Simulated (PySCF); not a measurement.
Gas-phase reaction: 2 AlH3 + 3 C4H6 (cyclic) = 2 Al(CH3)3 + 2 C3H3 (propargyl)

Method: PySCF energies plus ideal-gas RRHO corrections (1 bar). † marks an energy on the PBE0/def2-TZVP geometry and frequencies. MP2 freezes the core. Open shells (unrestricted): C3H3 (propargyl) (multiplicity 2); the rest are closed-shell singlets. B3LYP is the form with VWN-RPA correlation. Methyl groups turn as free rotors in Al(CH3)3. AlH3: computed as isolated molecules; such fragments, hydroxides, amides, oligomers or adducts are transient or little studied in the gas. MP2 isn't extrapolated to the basis-set limit; its ΔH°(298 K) is -27.2 kJ in def2-SVP and -84.1 kJ in def2-TZVPP. The harmonic model lacks anharmonicity and excited electronic states, which grow with temperature; levels with a mode under 35 cm⁻¹ are left out. Warning, spin contamination: C3H3 (propargyl) (HF/def2-TZVP†, MP2/def2-SVP†, MP2/def2-TZVPP†).

| level | ΔE electronic, kJ | ΔH°(298 K), kJ | ΔS°(298 K), J/K | ΔG°(2000 K), kJ |
|---|---|---|---|---|
| B3LYP/def2-TZVP† | -205 | -203 | 4 | -260 |
| BLYP/def2-TZVP† | -223 | -221 | 4 | -278 |
| HF/def2-TZVP† | -250 | -248 | 4 | -305 |
| M06-2X/def2-TZVP† | -200 | -198 | 4 | -255 |
| MP2/def2-SVP† | -29 | -27 | 4 | -84 |
| MP2/def2-TZVPP† | -86 | -84 | 4 | -141 |
| PBE/def2-TZVP† | -169 | -167 | 4 | -224 |
| PBE0/def2-QZVP† | -165 | -163 | 4 | -220 |
| PBE0/def2-SVP† | -105 | -104 | 4 | -161 |
| LDA/def2-TZVP† | -104 | -103 | 4 | -160 |
ΔH° is lowest at HF/def2-TZVP† and highest at MP2/def2-SVP†. No reference value is set beside these.
